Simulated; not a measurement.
How the bulk modulus of anti-La2O3-type Mg3Sb2 moves with the method

No measured value is used here.

```tsv
level (code)	value (GPa)	cell (Å³/atom)
LDA	47.7	24.94
PBE	41.7	26.60
PBE+SOC	41.5	26.61
PBEsol	44.9	25.76
r²SCAN	___	26.18
```

Task: Complete the blanks.

Result: 
- r²SCAN, value (GPa): 45.9

Each level is taken at its own relaxed cell. Cutoffs differ between the levels. The program's density-functional and Hartree–Fock values are scalar-relativistic unless marked +SOC, with PAW data made under PBE.
